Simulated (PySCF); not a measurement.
Choosing a molecule for a target property.

Species are written as SMILES; each is one conformer at its optimised geometry, gas phase, non-relativistic unless stated. Electronic properties by PySCF.

The conformers computed, where there is a choice (atom-mapped SMILES and torsion angles):
- `[N:1]#[C:2][CH2:3][O:4][C:5]([F:6])([F:7])[F:8]`: C2–C3–O4–C5 -71°, C3–O4–C5–F6 -54°
- `[F:1][C:2]([F:3])([F:4])[c:5]1[cH:6][cH:7][n:8][n:9][n:10]1`: F1–C2–C5–C6 -87°

The conformers of `O=CO[SiH]1SCCS1` aren't listed.

**Question.** Wanted: smallest rotational constant below 2 GHz (GFN2-xTB) and HOMO–LUMO gap below 10 eV (CAM-B3LYP/def2-SVPD), at GFN2-xTB geometries. Which candidate meets both?
A. `FC(F)(F)C1=NN=NC=C1` (C4H2F3N3)
B. `P#CP` (CH2P2)
C. `C1CSC1` (C3H6S)
D. `O(CC#N)C(F)(F)F` (C3H2F3NO)
E. `CC(C)=S` (C3H6S)

**Answer.** A. Computed values:
| species | smallest rotational constant | HOMO–LUMO gap |
| --- | --- | --- |
| FC(F)(F)C1=NN=NC=C1 (C4H2F3N3) | 0.847 GHz | 7.62 eV |
| O(CC#N)C(F)(F)F (C3H2F3NO) | 1.339 GHz | 12.14 eV |
| P#CP (CH2P2) | 2.838 GHz | 7.73 eV |
| CC(C)=S (C3H6S) | 3.328 GHz | 6.84 eV |
| C1CSC1 (C3H6S) | 4.421 GHz | 8.49 eV |

**Question.** Wanted: lowest triplet excitation (Tamm–Dancoff) above 4.5 eV (TDA CAM-B3LYP/def2-SVPD) and static isotropic polarisability below 61 au (CAM-B3LYP/def2-SVPD), at GFN2-xTB geometries. Which candidate meets both?
A. `C(C)(=S)C` (C3H6S)
B. `Cc1nnc(F)cc1F` (C5H4F2N2)
C. `P#CP` (CH2P2)
D. `C(COC(F)(F)F)#N` (C3H2F3NO)
E. `C1CSC1` (C3H6S)
F. `O=CO[SiH]1SCCS1` (C3H6O2S2Si)
G. `FC(F)(F)c1ccnnn1` (C4H2F3N3)

**Answer.** D. Computed values:
| species | lowest triplet excitation (Tamm–Dancoff) | static isotropic polarisability |
| --- | --- | --- |
| C(C)(=S)C (C3H6S) | 2.12 eV | 59.6 au |
| FC(F)(F)c1ccnnn1 (C4H2F3N3) | 2.57 eV | 65.3 au |
| P#CP (CH2P2) | 3.02 eV | 63.3 au |
| Cc1nnc(F)cc1F (C5H4F2N2) | 3.13 eV | 70.7 au |
| C1CSC1 (C3H6S) | 4.08 eV | 54.0 au |
| O=CO[SiH]1SCCS1 (C3H6O2S2Si) | 4.91 eV | 101.7 au |
| C(COC(F)(F)F)#N (C3H2F3NO) | 6.29 eV | 46.0 au |

**Question.** Wanted: lowest singlet excitation above 5 eV (TDDFT CAM-B3LYP/def2-SVPD) and HOMO energy below -8.7 eV (CAM-B3LYP/def2-SVPD), at GFN2-xTB geometries. Which candidate meets both?
A. `C1CSC1` (C3H6S)
B. `c1(c(cc(nn1)F)F)C` (C5H4F2N2)
C. `P#CP` (CH2P2)
D. `O=CO[SiH]1SCCS1` (C3H6O2S2Si)
E. `c1(ccnnn1)C(F)(F)F` (C4H2F3N3)
F. `N#CCOC(F)(F)F` (C3H2F3NO)

**Answer.** F. Computed values:
```csv
species,lowest singlet excitation,HOMO energy
c1(ccnnn1)C(F)(F)F (C4H2F3N3),3.52 eV,-9.14 eV
P#CP (CH2P2),3.66 eV,-8.28 eV
c1(c(cc(nn1)F)F)C (C5H4F2N2),3.91 eV,-8.76 eV
C1CSC1 (C3H6S),4.54 eV,-7.62 eV
O=CO[SiH]1SCCS1 (C3H6O2S2Si),5.28 eV,-8.57 eV
N#CCOC(F)(F)F (C3H2F3NO),7.35 eV,-11.74 eV
```

**Question.** Wanted: electronic spatial extent ⟨r²⟩ about the centre of nuclear charge above 600 bohr² (CAM-B3LYP/def2-SVPD) and dipole moment below 3.4 D (CAM-B3LYP/def2-SVPD), at GFN2-xTB geometries. Which candidate meets both?
A. `Cc1nnc(F)cc1F` (C5H4F2N2)
B. `C1CSC1` (C3H6S)
C. `P#CP` (CH2P2)
D. `FC(F)(F)C1=NN=NC=C1` (C4H2F3N3)
E. `N#CCOC(F)(F)F` (C3H2F3NO)

**Answer.** A. Computed values:
```csv
species,electronic spatial extent ⟨r²⟩ about the centre of nuclear charge,dipole moment
C1CSC1 (C3H6S),333 bohr²,2.03 D
P#CP (CH2P2),401 bohr²,0.71 D
N#CCOC(F)(F)F (C3H2F3NO),861 bohr²,3.53 D
Cc1nnc(F)cc1F (C5H4F2N2),1109 bohr²,3.34 D
FC(F)(F)C1=NN=NC=C1 (C4H2F3N3),1275 bohr²,4.49 D
```

Cost: 7 timed runs behind this (TDDFT CAM-B3LYP/def2-SVPD; inputs of 5 to 14 atoms) needed 9.6 s to 1.8 min of wall time each (median 36 s), on one thread of Arm Neoverse V1 (where recorded). Some hosts were shared, so the times are rough.
